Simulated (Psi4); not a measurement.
# HF/6-31G(d) (spherical functions, sweep point 6) run of NO2F (nitryl fluoride)

What is the vertical ionisation energy of NO2F (nitryl fluoride) at HF/6-31G* (spherical functions, sweep point 6)? 

The calculation is run with Psi4 1.11.

4 further runs of the same task are left out: 4 set aside as unsound or not needed.

### 1 Starting point

NO2F: 4 atoms, total charge 0, spin state singlet. SMILES: `O=[N+]([O-])F`. Geometry: relaxed at GFN2-xTB.

Bond lengths: O1–N2 1.145 Å, N2–O3 1.145 Å. Angles: O1–N2–O3 140.2°. A long bond or contact: N2–F4 1.545 Å.

### 2 The energy at HF/6-31G(d) (spherical functions, sweep point 6)

input.dat

```
memory 1600 mb

molecule geom {
  0 1
  O      0.35666691     0.88051789     2.10829185
  N      0.20732185    -0.18564669     0.23058438
  O      0.89860257    -2.01098985    -0.70492454
  F     -1.46259133     1.31611866    -1.63395169
  units bohr
  symmetry c1
}

set puream true
set scf_type pk
set d_convergence 1e-08
set e_convergence 1e-08

E, wfn = energy('scf/6-31G*', return_wfn=True)
```

Run with:

```sh
$ psi4 -i input.dat -o output.dat -n 1
```

output.dat:

```text
[...]
  Running in c1 symmetry.
[...]
  Nuclear repulsion =  123.467880134202574
[...]
  Multiplicity = 1
[...]
  Nalpha       = 16
  Nbeta        = 16
[...]
    Number of basis functions: 56
[...]
   @RHF iter   1:  -303.18517795097642   -2.67457e-01   1.33880e-02 DIIS/ADIIS
[...]
   @RHF iter  13:  -303.39481458722571   -1.59162e-12   5.63348e-09 DIIS
[...]
    Orbital Energies [Eh]
    ---------------------
    Doubly Occupied:
       1A    -26.329599     2A    -20.712951     3A    -20.712866
       4A    -16.004867     5A     -1.772585     6A     -1.573939
       7A     -1.570797     8A     -0.956243     9A     -0.869843
      10A     -0.852284    11A     -0.831552    12A     -0.677578
      13A     -0.652441    14A     -0.575430    15A     -0.563961
      16A     -0.555761
[...]
  @RHF Final Energy:  -303.39481458722571
   => Energetics <=
    Nuclear Repulsion Energy =            123.4678801342025736
    One-Electron Energy =                -663.2999988706706063
    Two-Electron Energy =                 236.4373041492423511
    Total Energy =                       -303.3948145872257101
[...]
 Multipole Moments:
 ------------------------------------------------------------------------------------
     Multipole            Electronic (a.u.)      Nuclear  (a.u.)        Total (a.u.)
 ------------------------------------------------------------------------------------
 L = 1.  Multiply by 2.5417464519 to convert [e a0] to [Debye]
 Dipole X            :         -0.4807729            0.6963496            0.2155767
 Dipole Y            :          0.4333961           -0.6266305           -0.1932345
 Dipole Z            :         -0.5379442            0.7779552            0.2400110
 Magnitude           :                                                    0.3760561
[...]
```

Wall time 1.6 s (1 thread of Intel Xeon Platinum 8488C (Sapphire Rapids), shared host); peak memory 0.2 GiB.

### 3 The doublet cation

calc.in

```
memory 1600 mb

molecule mol {
  1 2
  O      0.35666691     0.88051789     2.10829185
  N      0.20732185    -0.18564669     0.23058438
  O      0.89860257    -2.01098985    -0.70492454
  F     -1.46259133     1.31611866    -1.63395169
  units au
  symmetry c1
}

set basis 6-31G*
set reference uhf
set puream true
set scf_type pk
set d_convergence 1e-08
set e_convergence 1e-08
set maxiter 150

e_tot, wfn = energy("hf", return_wfn=True)
print_variables()
```

Run with:

```sh
$ psi4 -i calc.in -o calc.out -n 1
```

calc.out:

```text
[...]
  Running in c1 symmetry.
[...]
  Nuclear repulsion =  123.467880134202574
[...]
  Multiplicity = 2
[...]
  Nalpha       = 16
  Nbeta        = 15
[...]
    Number of basis functions: 56
[...]
   @UHF iter   1:  -302.61383194262800    3.03889e-01   1.38852e-02 DIIS/ADIIS
[...]
   @UHF iter  34:  -302.91447383794093   -1.30740e-12   7.61850e-09 DIIS
[...]
   @S^2 Observed:                1.269560558E+00
[...]
    Orbital Energies [Eh]
    ---------------------
    Alpha Occupied:
       1A    -26.613197     2A    -21.156265     3A    -21.156172
       4A    -16.288470     5A     -2.156087     6A     -1.992182
       7A     -1.819667     8A     -1.338765     9A     -1.267638
      10A     -1.227503    11A     -1.197883    12A     -1.088720
      13A     -0.976083    14A     -0.935395    15A     -0.927780
      16A     -0.901502
    Alpha Virtual:
      17A     -0.254826    18A     -0.103122    19A      0.086632
      20A      0.335209    21A      0.481692    22A      0.516504
      23A      0.541780    24A      0.597189    25A      0.701173
[...]
  @UHF Final Energy:  -302.91447383794093
   => Energetics <=
    Nuclear Repulsion Energy =            123.4678801342025736
    One-Electron Energy =                -652.1783655383849236
    Two-Electron Energy =                 225.7960115662414466
    Total Energy =                       -302.9144738379409318
  UHF NO Occupations:
  HONO-2 :   14  A 1.9916943
  HONO-1 :   15  A 1.7144572
[...]
 Multipole Moments:
 ------------------------------------------------------------------------------------
     Multipole            Electronic (a.u.)      Nuclear  (a.u.)        Total (a.u.)
 ------------------------------------------------------------------------------------
 L = 1.  Multiply by 2.5417464519 to convert [e a0] to [Debye]
 Dipole X            :         -0.1550900            0.6963496            0.5412596
 Dipole Y            :          0.1402285           -0.6266305           -0.4864020
 Dipole Z            :         -0.1734943            0.7779552            0.6044610
 Magnitude           :                                                    0.9460031
[...]
```

Wall time 1.7 s (1 thread of Intel Xeon Platinum 8488C (Sapphire Rapids), shared host); peak memory 0.2 GiB.

### 4 What came out

Level: HF/6-31G* (spherical functions, sweep point 6).

| quantity | value |
| --- | --- |
| singlet NO2F: total energy | -303.39481 Eh |
| singlet NO2F: dipole moment | 0.96 D |
| singlet NO2F: HOMO energy | -15.12 eV |
| singlet NO2F: LUMO energy | 2.26 eV |
| singlet NO2F: HOMO–LUMO gap | 17.38 eV |
| doublet cation: total energy | -302.91447 Eh |
| doublet cation: HOMO energy (highest over α and β) | -23.22 eV |
| doublet cation: LUMO energy (lowest over α and β) | -10.73 eV |
| doublet cation: ⟨S²⟩ | 1.270 |
| vertical ionisation energy (to the doublet cation) | 13.071 eV |

Removing an electron at fixed nuclei costs 13.07 eV (301 kcal/mol). −ε(HOMO) before ionisation, 15.12 eV, is 2.05 eV above this ionisation energy. ⟨S²⟩ (doublet cation) is 1.27 where a pure doublet has 0.75: the reference is spin-contaminated.
